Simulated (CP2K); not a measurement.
**SiCl2 (SMILES Cl[Si]Cl) at PM6**

Aim: the vertical singlet–triplet gap of SiCl2 at PM6, from 2 runs. 

The results are computed with CP2K 2026.2.

5 further runs of the same task are left out: 3 that didn't finish, 2 set aside as unsound or not needed. Runs told in other sessions of the task aren't counted.

### Step 1. The system as given

The species is SiCl2 (3 atoms), meant as a singlet with charge 0. SMILES: `Cl[Si]Cl`. Geometry: relaxed at PBE0-D4/def2-TZVP.

Bond lengths: Cl1–Si2 2.077 Å, Si2–Cl3 2.077 Å. Angles: Cl1–Si2–Cl3 101.3°.

### Step 2. A single-point energy at PM6

Contents of mol.inp:

```
&GLOBAL
   PROJECT_NAME mol
   RUN_TYPE ENERGY
   PRINT_LEVEL MEDIUM
&END
&FORCE_EVAL
   METHOD QUICKSTEP
   &DFT
      ! Quickstep
      &QS
         METHOD PM6
         EPS_DEFAULT 1.0E-10
         &SE
            &COULOMB
               CUTOFF [angstrom] 50
               RC_RANGE [angstrom] 0
            &END
            &EXCHANGE
               CUTOFF [angstrom] 50
               RC_RANGE [angstrom] 0
            &END
         &END
      &END
      ! isolated system
      &POISSON
         PERIODIC NONE
         POISSON_SOLVER ANALYTIC
      &END
      &SCF
         SCF_GUESS ATOMIC
         EPS_SCF 1.0E-07
         MAX_SCF 100
         &DIAGONALIZATION
            ALGORITHM STANDARD
         &END
         &MIXING
            METHOD DIRECT_P_MIXING
            ALPHA 0.4
         &END
      &END
      &PRINT
         &MOMENTS
            PERIODIC F
            REFERENCE COM
            MAX_MOMENT 1
         &END
         &MO ON
            ENERGIES T
            OCCUPATION_NUMBERS T
            NDIGITS 6
            &EACH
               QS_SCF 0
            &END
            ADD_LAST NUMERIC
         &END
         &HIRSHFELD OFF
         &END
      &END
   &END
   &SUBSYS
      &CELL
         ABC 11.2 13.2 10.8
         PERIODIC NONE
      &END
      &COORD
         Cl     0.293800     1.603800     0.338000
         Si    -0.770100    -0.010400    -0.422000
         Cl     0.476300    -1.593400     0.084000
      &END
      &TOPOLOGY
         &CENTER_COORDINATES
         &END
      &END
   &END
&END
```

Started as:

```sh
$ OMP_NUM_THREADS=1 cp2k.psmp mol.inp > mol.out
```

Output:

```text
CP2K| version string:                                       CP2K version 2026.2
 CP2K| Input file name                                                   mol.inp

 GLOBAL| Basis set file name                                           BASIS_SET
 GLOBAL| Potential file name                                           POTENTIAL
 GLOBAL| Coordinate file name                                      __STD_INPUT__
 GLOBAL| Method name                                                        CP2K
 GLOBAL| Project name                                                        mol
 GLOBAL| Run type                                                         ENERGY
 GLOBAL| FFT library                                                       FFTW3
 GLOBAL| Diagonalization library                                       ScaLAPACK
 GLOBAL| Global print level                                               MEDIUM
 GLOBAL| Total number of message passing processes                             1
 GLOBAL| Number of threads for this process                                    1
 GLOBAL| CPU model name                                                  UNKNOWN

 CELL| Volume [angstrom^3]:                                          1596.672000
 CELL| Vector a [angstrom]:      11.200     0.000     0.000   |a| =    11.200000
 CELL| Vector b [angstrom]:       0.000    13.200     0.000   |b| =    13.200000
 CELL| Vector c [angstrom]:       0.000     0.000    10.800   |c| =    10.800000
 CELL| Angle (b,c), alpha [degree]:                                    90.000000
 CELL| Angle (a,c), beta  [degree]:                                    90.000000
 CELL| Angle (a,b), gamma [degree]:                                    90.000000
 CELL| Numerically orthorhombic:                                             YES
 CELL| Periodicity                                                          NONE

 GENERATE|  Preliminary Number of Bonds generated:                             0
 GENERATE|  Achieved consistency in connectivity generation.

                                   2008 - 2015

 SEMIEMPIRICAL|                             Coulomb Integral cutoff/taper values
 SEMIEMPIRICAL| Cutoff [a.u.]                                             94.486
 SEMIEMPIRICAL| Taper  [a.u.]                                             94.486
 SEMIEMPIRICAL| Range  [a.u.]                                              0.000

 SEMIEMPIRICAL|                            Exchange Integral cutoff/taper values
 SEMIEMPIRICAL| Cutoff [a.u.]                                             94.486
 SEMIEMPIRICAL| Taper  [a.u.]                                             94.486
 SEMIEMPIRICAL| Range  [a.u.]                                              0.000

 ATOMIC KIND INFORMATION

  1. Atomic kind: Cl                                    Number of atoms:       2

     Orbital Basis Set                                           Chlorine_STO-6G

       Number of orbital shell sets:                                           3
       Number of orbital shells:                                               3
       Number of primitive Cartesian functions:                               18
       Number of Cartesian basis functions:                                   10
       Number of spherical basis functions:                                    9
       Norm type:                                                              2

     AE Potential information for                                       Chlorine
       Gaussian exponent of the core charge distribution:               2.040608
       Electronic configuration (s p d ...):                       2   5   0   0

  2. Atomic kind: Si                                    Number of atoms:       1

     Orbital Basis Set                                            Silicon_STO-6G

       Number of orbital shell sets:                                           3
       Number of orbital shells:                                               3
       Number of primitive Cartesian functions:                               18
       Number of Cartesian basis functions:                                   10
       Number of spherical basis functions:                                    9
       Norm type:                                                              2

     AE Potential information for                                        Silicon
       Gaussian exponent of the core charge distribution:               1.623245
       Electronic configuration (s p d ...):                       2   2   0   0

 MOLECULE KIND INFORMATION

 All atoms are their own molecule, skipping detailed information

 TOTAL NUMBERS AND MAXIMUM NUMBERS

  Total number of            - Atomic kinds:                                   2
                             - Atoms:                                          3
                             - Shell sets:                                     9
                             - Shells:                                         9
                             - Primitive Cartesian functions:                 54
                             - Cartesian basis functions:                     30
                             - Spherical basis functions:                     27

  Maximum angular momentum of the orbital basis functions:                     2

 MODULE QUICKSTEP: ATOMIC COORDINATES IN ANGSTROM

   Atom Kind Element         X             Y             Z       Z(eff)     Mass
      1    1 Cl   17      6.040700      8.198600      5.780000   7.0000  35.4530
      2    2 Si   14      4.976800      6.584400      5.020000   4.0000  28.0855
      3    1 Cl   17      6.223200      5.001400      5.526000   7.0000  35.4530

 SCF PARAMETERS         Density guess:                                    ATOMIC
                        --------------------------------------------------------
                        max_scf:                                             100
                        max_scf_history:                                       0
                        max_diis:                                              4
                        --------------------------------------------------------
                        eps_scf:                                        1.00E-07
                        eps_scf_history:                                0.00E+00
                        eps_diis:                                       1.00E-01
                        eps_eigval:                                     1.00E-05
                        --------------------------------------------------------
                        level_shift [a.u.]:                             0.000000
                        --------------------------------------------------------
                        Mixing method:                           DIRECT_P_MIXING
                        --------------------------------------------------------
                        No outer SCF

 PW_GRID| Information for grid number                                          1
 PW_GRID| Cutoff [a.u.]                                                      1.0
 PW_GRID| spherical cutoff:                                                   NO
 PW_GRID|   Bounds   1             -4       4                Points:           9
 PW_GRID|   Bounds   2             -6       5                Points:          12
 PW_GRID|   Bounds   3             -4       4                Points:           9
 PW_GRID| Volume element (a.u.^3)   11.09         Volume (a.u.^3)     10774.8769
 PW_GRID| Grid span                                                    FULLSPACE

 POISSON| Solver                                                        ANALYTIC
 POISSON| Periodicity                                                       NONE

 Extrapolation method: initial_guess

 Number of electrons:                                                         18
 Number of occupied orbitals:                                                  9
 Number of molecular orbitals:                                                 9

 Number of orbital functions:                                                 27
 Number of independent orbital functions:                                     27

 SCF WAVEFUNCTION OPTIMIZATION

  Step     Update method      Time    Convergence         Total energy    Change
  ------------------------------------------------------------------------------
     1 P_Mix/Diag. 0.40E+00    0.0     0.97819099       -19.8798900392 -1.99E+01
     2 P_Mix/Diag. 0.40E+00    0.0     0.55447008       -20.4071113433 -5.27E-01
     3 P_Mix/Diag. 0.40E+00    0.0     0.31428728       -20.7691952763 -3.62E-01
     4 P_Mix/Diag. 0.40E+00    0.0     0.17815389       -21.0075271677 -2.38E-01
     5 P_Mix/Diag. 0.40E+00    0.0     0.10067643       -21.1600302273 -1.53E-01
     6 P_Mix/Diag. 0.40E+00    0.0     0.05650140       -21.2558272025 -9.58E-02
     7 DIIS/Diag.  0.34E-02    0.0     0.05466675       -21.3152799040 -5.95E-02
     8 DIIS/Diag.  0.11E-02    0.0     0.00841754       -21.4093263147 -9.40E-02
     9 DIIS/Diag.  0.25E-02    0.0     0.01022300       -21.4092401784  8.61E-05
    10 DIIS/Diag.  0.88E-03    0.0     0.00426211       -21.4093351544 -9.50E-05
    11 DIIS/Diag.  0.13E-03    0.0     0.00063384       -21.4093460776 -1.09E-05
    12 DIIS/Diag.  0.23E-04    0.0     0.00006625       -21.4093462863 -2.09E-07
    13 DIIS/Diag.  0.99E-05    0.0     0.00004401       -21.4093463026 -1.62E-08
    14 DIIS/Diag.  0.28E-05    0.0     0.00001181       -21.4093463036 -1.03E-09
    15 DIIS/Diag.  0.98E-06    0.0     0.00000599       -21.4093463037 -7.49E-11
    16 DIIS/Diag.  0.13E-06    0.0     0.00000029       -21.4093463037 -9.70E-12
    17 DIIS/Diag.  0.67E-07    0.0     0.00000011       -21.4093463037 -1.10E-13
    18 DIIS/Diag.  0.43E-07    0.0     0.00000011       -21.4093463037 -2.84E-14
    19 DIIS/Diag.  0.29E-07    0.0     0.00000009       -21.4093463037 -1.42E-14

  *** SCF run converged in    19 steps ***

  Core-core repulsion energy [eV]:                            489.53529946004443
  Core Hamiltonian energy [eV]:                              -920.77615435400446
  Two-electron integral energy [eV]:                         -302.67417098664697
  Electronic energy [eV]:                                   -1072.11323984732780

  Total energy [eV]:                                         -582.57794038728355

  Atomic reference energy [eV]:                               581.46150495070572
  Heat of formation [kcal/mol]:                               -25.74561482625272

 MO| EIGENVALUES AND OCCUPATION NUMBERS
 MO|
 MO|  Index      Eigenvalue [a.u.]        Eigenvalue [eV]             Occupation
 MO|      1              -0.973064             -26.478423               2.000000
 MO|      2              -0.962911             -26.202132               2.000000
 MO|      3              -0.631697             -17.189359               2.000000
 MO|      4              -0.496279             -13.504440               2.000000
 MO|      5              -0.454364             -12.363883               2.000000
 MO|      6              -0.453838             -12.349572               2.000000
 MO|      7              -0.423611             -11.527033               2.000000
 MO|      8              -0.413042             -11.239442               2.000000
 MO|      9              -0.322283              -8.769780               2.000000
 MO| Sum:                                                              18.000000
 MO| E(Fermi):           -0.322283 a.u.         -8.769780 eV

 POPULATION ANALYSIS

  # Atom   Element   Kind        Atomic population                    Net charge
       1      Cl        1                 7.233962                     -0.233962
       3      Cl        1                 7.234022                     -0.234022
       2      Si        2                 3.532016                      0.467984
 # Total charge                          18.000000                     -0.000000

 SE_DIPOLE| Dipole type                                             non-periodic
 SE_DIPOLE| Moment [a.u.]           0.73651948       0.00982264       0.40358482
 SE_DIPOLE| Moment [Debye]          1.87204561       0.02496667       1.02581019
 SE_DIPOLE| Derivative [a.u.]       0.00000000       0.00000000       0.00000000

 ENERGY| Total FORCE_EVAL ( QS ) energy [hartree]            -21.409346303676415

 MEMORY| Estimated peak process memory [MiB]                                 138

 -------------------------------------------------------------------------------
 ----                             MULTIGRID INFO                            ----
 -------------------------------------------------------------------------------
 total grid count     :          1332              cutoff [a.u.]            1.00

 -------------------------------------------------------------------------------
 -                                                                             -
 -                                T I M I N G                                  -
 -                                                                             -
 -------------------------------------------------------------------------------
 SUBROUTINE                       CALLS  ASD         SELF TIME        TOTAL TIME
                                MAXIMUM       AVERAGE  MAXIMUM  AVERAGE  MAXIMUM
 CP2K                                 1  1.0    0.003    0.003    0.031    0.031
 qs_energies                          1  2.0    0.000    0.000    0.025    0.025
 scf_env_do_scf                       1  3.0    0.000    0.000    0.023    0.023
 scf_env_do_scf_inner_loop           19  4.0    0.001    0.001    0.023    0.023
 qs_scf_new_mos                      19  5.0    0.000    0.000    0.015    0.015
 calculate_dm_sparse                 19  6.0    0.000    0.000    0.008    0.008
 cp_dbcsr_plus_fm_fm_t               19  7.0    0.000    0.000    0.008    0.008
 qs_ks_update_qs_env                 19  5.0    0.000    0.000    0.006    0.006
 rebuild_ks_matrix                   19  6.0    0.000    0.000    0.006    0.006
 build_se_fock_matrix                19  7.0    0.000    0.000    0.006    0.006
 dbcsr_multiply_generic              19  8.0    0.001    0.001    0.006    0.006
 build_fock_matrix_coulomb           19  8.0    0.001    0.001    0.004    0.004
 qs_init_subsys                       1  2.0    0.001    0.001    0.003    0.003
 eigensolver_simple                  19  6.0    0.001    0.001    0.003    0.003
 qs_diis_b_step                      18  6.0    0.000    0.000    0.002    0.002
 -------------------------------------------------------------------------------

 -------------------------------------------------------------------------------
```

Run time: 0.26 s. Hardware: 1 thread of Arm Neoverse V1, shared host.

(Part 1 of 2 ends here.)
